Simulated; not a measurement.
A first try at a single point in a Gaussian basis of C₅H₈F, SMILES C=CCC[CH]F, using the DFT code, driven from Python.

`c5h8f.xyz`
```text
14

C     2.08070   -0.45020    0.29600
C     1.20100   -0.10230   -0.64780
C     0.08440    0.86980   -0.37210
C    -0.98540    0.27720    0.55440
C    -1.67400   -0.93180   -0.07320
F    -2.40270   -0.54920   -1.18530
H     2.01120   -0.04640    1.30140
H     2.88240   -1.14290    0.06180
H     1.31090   -0.50790   -1.64920
H    -0.38400    1.16830   -1.33480
H     0.50390    1.78930    0.09100
H    -0.52320   -0.02600    1.51830
H    -1.74820    1.05490    0.77490
H     2.08070   -0.45020    0.29600
```

`c5h8f_energy.py`:
```python
"""Single point of C5H8F in a Gaussian basis."""

import json

import dft as az

BASIS = "def2-SVPD"
XC = "PBE"


def main() -> None:
    system = az.Crystal.molecule_from_extxyz("c5h8f.xyz")

    calc = (
        system.calculation()
        .basis(gaussian=BASIS)
        .functional(XC)
        .spin("collinear", total=1)
    )
    out = calc.run()
    r = out.report

    print("reference energy %16.6f eV" % r["reference_energy_ev"])
    print("total energy     %16.6f eV" % r["free_energy_ev"])
    print("occupied (up, down):", r["n_occupied"], " virtual:", r["n_virtual"], " frozen:", r["n_frozen"])

    field = r["mean_field"]
    print("<S^2> =", round(abs(field["state"]["spin_squared"]), 4), " relativity:", field["relativity"])
    print("passes:", field["passes"])
    if "symmetry" in field:
        print("occupied orbitals by irrep:", field["symmetry"]["occupied"])
    with open("c5h8f.json", "w") as handle:
        json.dump({k: r[k] for k in ("free_energy_ev", "reference_energy_ev", "n_occupied", "n_virtual")}, handle, indent=1)


if __name__ == "__main__":
    main()
```

`python c5h8f_energy.py` gives:
```text
Traceback (most recent call last):
  File "c5h8f_energy.py", line 37, in <module>
    main()
    ~~~~^^
  File "c5h8f_energy.py", line 20, in main
    out = calc.run()
  ...
dft.GaussianBasisError: two nuclei lie on one point
```
(Library frames cut from the traceback.)

What is wrong, and how is it mended?

Mended:

```diff
--- c5h8f.xyz
+++ c5h8f.xyz
@@ -16 +16 @@
-H     2.08070   -0.45020    0.29600
+H    -2.35710   -1.40280    0.66460
```

After the fix:

```console
$ python c5h8f_energy.py
reference energy     -8014.402489 eV
total energy         -8014.402489 eV
occupied (up, down): [24, 23]  virtual: [163, 164]  frozen: 0
<S^2> = 0.7524  relativity: none
passes: {'evaluations': 17, 'products': 17}
occupied orbitals by irrep: [{'A': 24}, {'A': 23}]
```

`c5h8f.json`, as written:
```json
{
 "free_energy_ev": -8014.402488546867,
 "reference_energy_ev": -8014.402488546867,
 "n_occupied": [
  24,
  23
 ],
 "n_virtual": [
  163,
  164
 ]
}
```

Reading the output:
- Total energies depend on the basis set; only differences at equal settings carry meaning.
- The geometry is a force-field or estimated start, not a minimum of this method, and the basis set is short of its limit.
- The species is open-shell (spin multiplicity 2).
- Finished in 12 s on 1 thread of Arm Neoverse V2, with other jobs on the host, peak memory 0.34 GiB.

(Lines on the test bed's own set-up are left out of the output.)
